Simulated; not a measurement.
CH₅N, charge -1, doublet, at the geometry of the source list (a state made from the parent by changing its charge; the spin is typed, not shown lowest) (a gas-phase anion, which may not be bound at this level). Base run: the program with MP2/3-21G.

Here is a job for the program.
Input:
```yaml
crystal:
  periodic: [false, false, false]
  atoms:
    - {symbol: C, position_ang: [-0.56500000, 0.09650000, -0.01810000]}
    - {symbol: N, position_ang: [0.84900000, -0.09110000, -0.30040000]}
    - {symbol: H, position_ang: [-1.13450000, -0.61880000, -0.61070000]}
    - {symbol: H, position_ang: [-0.84960000, 1.10190000, -0.32720000]}
    - {symbol: H, position_ang: [-0.83900000, -0.03220000, 1.03900000]}
    - {symbol: H, position_ang: [1.13770000, -1.02450000, -0.02250000]}
    - {symbol: H, position_ang: [1.40140000, 0.56820000, 0.23990000]}
basis:
  gaussian:
    orbitals: 3-21G.json
total_charge: -1
magnetization: {spin_polarized: true, initial_magnetization: 1}
correlation: {method: mp2}
```
The basis file holds 3-21G in the JSON format of the Basis Set Exchange.

Variants of this job, named by their change:

| change | basis functions | E (Eh) | MP2 correlation (Eh) | core-seconds (rough) |
|---|---|---|---|---|
| base | 28 | -94.63773 | -0.21271 | 0.2 |
| basis = 6-31G | 28 | -95.17338 | -0.21709 | 0.2 |
| basis = 6-31G* | 40 | -95.30956 | -0.31500 | 0.2 |
| basis = cc-pVDZ | 53 | -95.38928 | -0.34733 | 0.3 |
| basis = pc-1 | 53 | -95.37749 | -0.34619 | 0.3 |
| basis = 6-31G** | 55 | -95.35529 | -0.34918 | 0.5 |
| basis = def2-SVPD | 80 | -95.40911 | -0.35922 | 1 |
| basis = aug-pcseg-1 | 91 | -95.51519 | -0.34658 | 2 |
| basis = def2-TZVP | 92 | -95.53368 | -0.40968 | 2 |
| basis = pc-2 | 130 | -95.56823 | -0.41814 | 6 |
| basis = def2-TZVPP | 132 | -95.55391 | -0.42523 | 3 |
| basis = aug-cc-pVTZ | 207 | -95.64319 | -0.41707 | 30 |
| basis = def2-QZVPP | 264 | -95.61006 | -0.45053 | 30 |

Totals compare only among sets that treat the same electrons; sets with core potentials leave the core out.

A gas-phase anion may not be bound at this level; its values then depend on the basis.
